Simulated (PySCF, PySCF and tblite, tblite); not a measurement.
**C₄H₈O₂: conformers and averaged spectra**

Which conformers does C₄H₈O₂ (`CCCC(=O)O`) populate, and what do their averaged NMR parameters look like?

Computed with tblite 0.8.0 (tight binding) and PySCF 2.14.0 (DFT, with response routines of our own); each step states its level. Atoms count from 0 throughout.

## 1. The molecule as given

14 atoms, charge 0, multiplicity 1; geometry from: MMFF94s geometry.

Bonds of the start (Å): C0–C1 1.51, C0–H6 1.09, C0–H7 1.10, C0–H8 1.09, C1–C2 1.54, C1–H10 1.10, C1–H9 1.09, C2–C3 1.50, C2–H11 1.10, C2–H12 1.09, C3–O4 1.23, C3–O5 1.34, O5–H13 0.99.

## 2. GFN2-xTB relaxation, conformer 1

Job settings and geometry (Å):

```
{"job": {"xc": "GFN2-xTB", "basis": "xTB", "kind": "relax"}, "charge": 0, "multiplicity": 1}
C     -1.511000     0.805700    -0.532900
C     -1.005800    -0.530900    -0.049300
C      0.466000    -0.783200    -0.420500
C      1.421200     0.070300     0.358900
O      1.193900     0.703700     1.385000
O      2.659400     0.024600    -0.156600
H     -0.965800     1.643600    -0.089700
H     -2.568600     0.929900    -0.261000
H     -1.431100     0.882200    -1.619700
H     -1.622400    -1.328300    -0.476000
H     -1.130400    -0.599500     1.045800
H      0.595800    -0.581100    -1.489600
H      0.702900    -1.827200    -0.220900
H      3.195100     0.589700     0.446800
```

On the command line:

```bash
$ OMP_NUM_THREADS=1 python ens_run.py task.json out
```

This one command runs the whole study; its stages follow in the order run.

Standard output:

```text
step      E/eV     max force
  0    -565.59931    1.940
  1    -565.62498    2.295
  2    -565.65556    0.406
  3    -565.66138    0.278
  4    -565.67031    0.223
  5    -565.67333    0.204
  6    -565.67710    0.116
  7    -565.67874    0.085
  8    -565.67955    0.069
  9    -565.67998    0.051
 10    -565.68028    0.037
 11    -565.68028    0.037
 12    -565.68038    0.025
 13    -565.68059    0.049
 14    -565.68064    0.050
 15    -565.68072    0.039
 16    -565.68084    0.018
 17    -565.68086    0.016
 18    -565.68091    0.012
 19    -565.68092    0.012
 20    -565.68095    0.012
 21    -565.68098    0.013
 22    -565.68102    0.014
 23    -565.68104    0.011
 24    -565.68106    0.012
 25    -565.68108    0.013
 26    -565.68111    0.018
 27    -565.68115    0.022
 28    -565.68118    0.017
 29    -565.68120    0.011
 30    -565.68122    0.011
 31    -565.68124    0.014
 32    -565.68126    0.016
 33    -565.68128    0.012
 34    -565.68130    0.012
 35    -565.68133    0.013
 36    -565.68136    0.022
 37    -565.68141    0.029
 38    -565.68148    0.030
 39    -565.68158    0.026
 40    -565.68167    0.023
 41    -565.68174    0.020
 42    -565.68180    0.020
 43    -565.68186    0.023
 44    -565.68191    0.021
 45    -565.68195    0.016
 46    -565.68198    0.011
 47    -565.68201    0.015
 48    -565.68206    0.019
 49    -565.68213    0.022
 50    -565.68219    0.023
 51    -565.68225    0.022
 52    -565.68230    0.021
 53    -565.68235    0.023
 54    -565.68240    0.018
 55    -565.68245    0.020
 56    -565.68252    0.019
 57    -565.68257    0.018
 58    -565.68261    0.012
 59    -565.68264    0.013
 60    -565.68266    0.015
 61    -565.68269    0.014
 62    -565.68272    0.024
 63    -565.68274    0.019
 64    -565.68277    0.016
 65    -565.68279    0.014
 66    -565.68282    0.014
 67    -565.68284    0.014
 68    -565.68287    0.012
 69    -565.68289    0.013
 70    -565.68292    0.018
 71    -565.68295    0.021
 72    -565.68299    0.018
 73    -565.68303    0.015
 74    -565.68308    0.014
 75    -565.68311    0.012
 76    -565.68313    0.013
 77    -565.68313    0.021
 78    -565.68315    0.010
 79    -565.68316    0.013
 80    -565.68318    0.017
 81    -565.68319    0.019
 82    -565.68320    0.005
 83    -565.68320    0.003
```

Relaxing gained 0.084 eV and moved the atoms by 0.13 Å on average (rms).

GFN2-xTB relaxation, conformer 2:

Job settings and geometry (Å):

```
{"job": {"xc": "GFN2-xTB", "basis": "xTB", "kind": "relax"}, "charge": 0, "multiplicity": 1}
C     -2.039600    -0.328700     0.075300
C     -0.759100     0.453000    -0.123100
C      0.472700    -0.403900     0.245400
C      1.746200     0.370100     0.047300
O      1.880300     1.510400    -0.318100
O      2.818800    -0.385800     0.366500
H     -2.906100     0.304200    -0.187800
H     -2.158500    -0.642000     1.120500
H     -2.065600    -1.217800    -0.561400
H     -0.781100     1.348900     0.515100
H     -0.686600     0.785000    -1.155800
H      0.493500    -1.291500    -0.397100
H      0.397600    -0.716000     1.299100
H      3.586700     0.213800     0.206100
```

Standard output:

```text
step      E/eV     max force
  0    -565.62046    1.076
  1    -565.65637    0.439
  2    -565.66536    0.339
  3    -565.67289    0.452
  4    -565.67580    0.349
  5    -565.67846    0.236
  6    -565.68216    0.125
  7    -565.68280    0.084
  8    -565.68335    0.047
  9    -565.68353    0.033
 10    -565.68353    0.033
 11    -565.68359    0.023
 12    -565.68372    0.030
 13    -565.68380    0.031
 14    -565.68389    0.025
 15    -565.68394    0.019
 16    -565.68398    0.019
 17    -565.68401    0.021
 18    -565.68404    0.019
 19    -565.68407    0.016
 20    -565.68411    0.015
 21    -565.68414    0.017
 22    -565.68416    0.010
 23    -565.68418    0.010
 24    -565.68419    0.009
 25    -565.68421    0.011
 26    -565.68422    0.008
 27    -565.68423    0.009
 28    -565.68424    0.011
 29    -565.68425    0.009
 30    -565.68426    0.008
 31    -565.68427    0.007
 32    -565.68428    0.006
 33    -565.68428    0.007
 34    -565.68429    0.006
 35    -565.68429    0.008
 36    -565.68430    0.007
 37    -565.68430    0.004
```

The energy fell by 0.064 eV, and the atoms moved 0.03 Å (root mean square).

GFN2-xTB relaxation, conformer 3:

Job settings and geometry (Å):

```
{"job": {"xc": "GFN2-xTB", "basis": "xTB", "kind": "relax"}, "charge": 0, "multiplicity": 1}
C     -2.021900     0.040600    -0.108000
C     -0.593800     0.175300     0.346400
C      0.391600    -0.364700    -0.685400
C      1.796800    -0.245000    -0.209600
O      2.449100    -1.140100     0.331700
O      2.312200     0.976000    -0.379100
H     -2.196900     0.612800    -1.032700
H     -2.704200     0.436100     0.662100
H     -2.286500    -1.006300    -0.293100
H     -0.464200    -0.376600     1.302700
H     -0.372200     1.221500     0.570100
H      0.286400     0.178500    -1.634800
H      0.175800    -1.414200    -0.900300
H      3.227100     0.905600    -0.011000
```

Standard output:

```text
step      E/eV     max force
  0    -565.57418    2.123
  1    -565.60497    2.702
  2    -565.64565    0.437
  3    -565.65081    0.314
  4    -565.65888    0.313
  5    -565.66364    0.301
  6    -565.66652    0.155
  7    -565.66797    0.088
  8    -565.66870    0.083
  9    -565.66907    0.057
 10    -565.66933    0.038
 11    -565.66933    0.038
 12    -565.66946    0.035
 13    -565.66973    0.058
 14    -565.66983    0.064
 15    -565.66999    0.067
 16    -565.67042    0.031
 17    -565.67046    0.028
 18    -565.67056    0.026
 19    -565.67060    0.024
 20    -565.67065    0.016
 21    -565.67069    0.012
 22    -565.67070    0.012
 23    -565.67072    0.012
 24    -565.67073    0.013
 25    -565.67076    0.014
 26    -565.67079    0.015
 27    -565.67082    0.012
 28    -565.67084    0.015
 29    -565.67086    0.013
 30    -565.67087    0.010
 31    -565.67089    0.010
 32    -565.67089    0.008
 33    -565.67090    0.010
 34    -565.67091    0.007
 35    -565.67092    0.006
 36    -565.67092    0.005
 37    -565.67093    0.009
 38    -565.67093    0.010
 39    -565.67094    0.007
 40    -565.67095    0.006
 41    -565.67095    0.004
```

The energy fell by 0.097 eV, and the atoms moved 0.04 Å (root mean square).

## 3. GFN2-xTB relaxation, conformer 4

Job settings and geometry (Å):

```
{"job": {"xc": "GFN2-xTB", "basis": "xTB", "kind": "relax"}, "charge": 0, "multiplicity": 1}
C     -1.603900     0.249300     0.495700
C     -0.768200    -0.052600    -0.737800
C      0.517000    -0.827800    -0.377900
C      1.484900     0.015100     0.390600
O      1.789600    -0.148800     1.576900
O      2.034400     0.991200    -0.335700
H     -1.887700    -0.663000     1.021200
H     -2.528500     0.764900     0.201100
H     -1.076600     0.902500     1.196700
H     -0.522500     0.878700    -1.236900
H     -1.362300    -0.660200    -1.426000
H      1.005400    -1.169300    -1.292300
H      0.267800    -1.720600     0.212000
H      2.649800     1.440100     0.290100
```

Standard output:

```text
step      E/eV     max force
  0    -565.58242    2.332
  1    -565.59816    2.881
  2    -565.64295    0.394
  3    -565.64732    0.296
  4    -565.65545    0.352
  5    -565.65879    0.297
  6    -565.66256    0.128
  7    -565.66363    0.063
  8    -565.66417    0.072
  9    -565.66453    0.060
 10    -565.66495    0.057
 11    -565.66533    0.052
 12    -565.66567    0.051
 13    -565.66598    0.046
 14    -565.66628    0.045
 15    -565.66652    0.049
 16    -565.66669    0.038
 17    -565.66669    0.038
 18    -565.66677    0.029
 19    -565.66695    0.043
 20    -565.66702    0.031
 21    -565.66711    0.049
 22    -565.66729    0.046
 23    -565.66738    0.027
 24    -565.66749    0.026
 25    -565.66759    0.043
 26    -565.66773    0.052
 27    -565.66787    0.043
 28    -565.66800    0.027
 29    -565.66810    0.028
 30    -565.66820    0.032
 31    -565.66830    0.030
 32    -565.66839    0.029
 33    -565.66847    0.027
 34    -565.66855    0.026
 35    -565.66863    0.028
 36    -565.66869    0.020
 37    -565.66872    0.013
 38    -565.66874    0.011
 39    -565.66876    0.013
 40    -565.66878    0.016
 41    -565.66881    0.012
 42    -565.66883    0.012
 43    -565.66884    0.011
 44    -565.66886    0.012
 45    -565.66888    0.013
 46    -565.66890    0.012
 47    -565.66892    0.012
 48    -565.66894    0.010
 49    -565.66895    0.010
 50    -565.66897    0.014
 51    -565.66898    0.015
 52    -565.66900    0.012
 53    -565.66901    0.008
 54    -565.66901    0.006
 55    -565.66902    0.005
 56    -565.66902    0.004
 57    -565.66902    0.004
 58    -565.66902    0.004
 59    -565.66903    0.005
 60    -565.66903    0.004
```

Relaxing gained 0.087 eV and moved the atoms by 0.06 Å on average (rms).

## 4. Shieldings, conformer 1: PBE0/pcSseg-1 in chloroform

Job settings and geometry (Å):

```
{"job": {"xc": "PBE0", "basis": "pcSseg-1", "solvent": "chloroform", "kind": "nmr", "pop": true}, "charge": 0, "multiplicity": 1}
C     -1.463375     0.827554    -0.543872
C     -1.026276    -0.544643    -0.046512
C      0.435170    -0.828858    -0.388869
C      1.384030     0.029436     0.408597
O      1.181271     0.488554     1.499209
O      2.542040     0.217359    -0.243036
H     -0.872824     1.606373    -0.067876
H     -2.510477     1.000317    -0.308402
H     -1.336239     0.904833    -1.621891
H     -1.653331    -1.316251    -0.496871
H     -1.147069    -0.592396     1.036680
H      0.634989    -0.672768    -1.449677
H      0.680186    -1.867920    -0.151650
H      3.151225     0.747939     0.294488
```

Standard output:

```text
coarse grid: 11480 points
cycle   1  E = -307.1307028372  dE =  8.013e-01  |g| = 9.103e-01  |ddm| = 3.152e+00
cycle   2  E = -306.8949609598  dE =  2.357e-01  |g| = 1.467e+00  |ddm| = 1.487e+00
cycle   3  E = -307.2759981544  dE = -3.810e-01  |g| = 2.263e-01  |ddm| = 1.024e+00
cycle   4  E = -307.2852058996  dE = -9.208e-03  |g| = 6.010e-02  |ddm| = 1.674e-01
cycle   5  E = -307.2857378921  dE = -5.320e-04  |g| = 1.907e-02  |ddm| = 3.973e-02
cycle   6  E = -307.2858158685  dE = -7.798e-05  |g| = 3.647e-03  |ddm| = 1.495e-02
cycle   7  E = -307.2858185324  dE = -2.664e-06  |g| = 8.889e-04  |ddm| = 2.807e-03
final grid: 110224 points
cycle   8  E = -307.3416460343  dE = -2.825e-05  |g| = 1.187e-02  |ddm| = 2.555e-02
cycle   9  E = -307.3416119644  dE =  3.407e-05  |g| = 1.807e-02  |ddm| = 1.895e-02
cycle  10  E = -307.3416730577  dE = -6.109e-05  |g| = 2.124e-03  |ddm| = 1.158e-02
cycle  11  E = -307.3416739101  dE = -8.524e-07  |g| = 3.211e-04  |ddm| = 1.416e-03
cycle  12  E = -307.3416739240  dE = -1.381e-08  |g| = 1.463e-04  |ddm| = 2.487e-04
cycle  13  E = -307.3416739282  dE = -4.278e-09  |g| = 1.782e-05  |ddm| = 9.925e-05
cycle  14  E = -307.3416739283  dE = -6.457e-11  |g| = 3.849e-06  |ddm| = 1.648e-05
converged SCF energy = -307.3416739283

GIAO shielding tensors (ppm)
atom      isotropic    diamagn.    paramagn.     s11        s22        s33       span
  0 C      171.825     248.291     -76.466    157.287    169.964    188.226     30.938
  1 C      165.696     247.463     -81.766    161.346    163.479    172.264     10.917
  2 C      149.820     251.073    -101.254    135.494    144.272    169.693     34.200
  3 C        6.015     250.284    -244.268    -94.645     37.857     74.835    169.480
  4 O      -72.059     404.969    -477.028   -314.532   -200.150    298.504    613.036
  5 O      117.889     391.463    -273.574    -43.120    146.846    249.942    293.062
  6 H       30.713      31.246      -0.533     26.162     30.677     35.300      9.138
  7 H       30.569      28.995       1.574     25.952     27.628     38.126     12.173
  8 H       30.997      30.201       0.796     26.954     28.874     37.162     10.208
  9 H       30.169      30.237      -0.068     25.059     28.517     36.933     11.874
 10 H       29.782      31.415      -1.633     26.095     27.908     35.344      9.249
 11 H       29.369      31.369      -2.000     25.269     29.338     33.501      8.232
 12 H       28.944      29.352      -0.408     24.575     27.615     34.642     10.066
 13 H       24.917      29.477      -4.560     19.222     21.811     33.720     14.497
```

It took 12 s on 1 thread of Arm Neoverse V1, shared host; peak memory 0.77 GiB.

Key values: HOMO -8.15 eV, LUMO 0.33 eV; dipole 1.91 D.

## 5. Shieldings, conformer 2: PBE0/pcSseg-1 in chloroform

Job settings and geometry (Å):

```
{"job": {"xc": "PBE0", "basis": "pcSseg-1", "solvent": "chloroform", "kind": "nmr", "pop": false}, "charge": 0, "multiplicity": 1}
C     -2.054586    -0.330544     0.077506
C     -0.766891     0.458143    -0.117971
C      0.459231    -0.377758     0.235736
C      1.743849     0.385126     0.049002
O      1.848211     1.520689    -0.325845
O      2.811837    -0.367865     0.359098
H     -2.915818     0.280693    -0.179738
H     -2.156594    -0.648189     1.113068
H     -2.061864    -1.216198    -0.554324
H     -0.779861     1.352516     0.506749
H     -0.685828     0.787423    -1.154957
H      0.511410    -1.275039    -0.385521
H      0.417197    -0.709164     1.276101
H      3.629031     0.139696     0.233115
```

Standard output:

```text
coarse grid: 11480 points
cycle   1  E = -307.1302894957  dE =  8.007e-01  |g| = 9.122e-01  |ddm| = 3.175e+00
cycle   2  E = -306.8918257166  dE =  2.385e-01  |g| = 1.474e+00  |ddm| = 1.548e+00
cycle   3  E = -307.2764582921  dE = -3.846e-01  |g| = 2.244e-01  |ddm| = 1.070e+00
cycle   4  E = -307.2854496175  dE = -8.991e-03  |g| = 6.117e-02  |ddm| = 1.693e-01
cycle   5  E = -307.2860061439  dE = -5.565e-04  |g| = 1.877e-02  |ddm| = 4.115e-02
cycle   6  E = -307.2860821769  dE = -7.603e-05  |g| = 3.502e-03  |ddm| = 1.484e-02
cycle   7  E = -307.2860845898  dE = -2.413e-06  |g| = 9.868e-04  |ddm| = 2.782e-03
final grid: 110224 points
cycle   8  E = -307.3422537291  dE = -2.331e-05  |g| = 1.229e-02  |ddm| = 2.256e-02
cycle   9  E = -307.3422171260  dE =  3.660e-05  |g| = 1.875e-02  |ddm| = 2.031e-02
cycle  10  E = -307.3422823807  dE = -6.525e-05  |g| = 2.279e-03  |ddm| = 1.260e-02
cycle  11  E = -307.3422833688  dE = -9.881e-07  |g| = 2.851e-04  |ddm| = 1.493e-03
cycle  12  E = -307.3422833789  dE = -1.012e-08  |g| = 1.414e-04  |ddm| = 2.227e-04
cycle  13  E = -307.3422833829  dE = -3.991e-09  |g| = 1.404e-05  |ddm| = 9.388e-05
cycle  14  E = -307.3422833830  dE = -3.729e-11  |g| = 3.815e-06  |ddm| = 1.334e-05
converged SCF energy = -307.3422833830

GIAO shielding tensors (ppm)
atom      isotropic    diamagn.    paramagn.     s11        s22        s33       span
  0 C      171.963     246.187     -74.225    162.591    165.243    188.054     25.462
  1 C      165.293     247.712     -82.418    156.390    166.602    172.887     16.498
  2 C      149.356     251.785    -102.429    127.242    139.862    180.963     53.721
  3 C        5.768     249.528    -243.760    -94.916     38.346     73.875    168.791
  4 O      -80.851     404.094    -484.944   -337.829   -191.421    286.698    624.528
  5 O      125.659     390.625    -264.966    -35.594    154.080    258.493    294.087
  6 H       30.383      28.286       2.096     25.636     27.796     37.716     12.080
  7 H       30.795      29.493       1.301     26.612     28.843     36.928     10.316
  8 H       30.796      29.608       1.188     26.610     28.850     36.930     10.320
  9 H       30.128      31.783      -1.655     25.207     29.818     35.360     10.153
 10 H       30.136      31.910      -1.774     25.222     29.821     35.365     10.142
 11 H       29.253      31.394      -2.141     24.945     29.552     33.261      8.316
 12 H       29.251      31.213      -1.963     24.956     29.540     33.256      8.301
 13 H       24.968      28.479      -3.511     19.201     21.792     33.912     14.711
```

Run time: 11 s. Hardware: 1 thread of Arm Neoverse V1, shared host; peak memory 0.74 GiB.

In short: HOMO -8.16 eV, LUMO 0.39 eV; dipole 1.95 D.

[end of part 1 of 3]
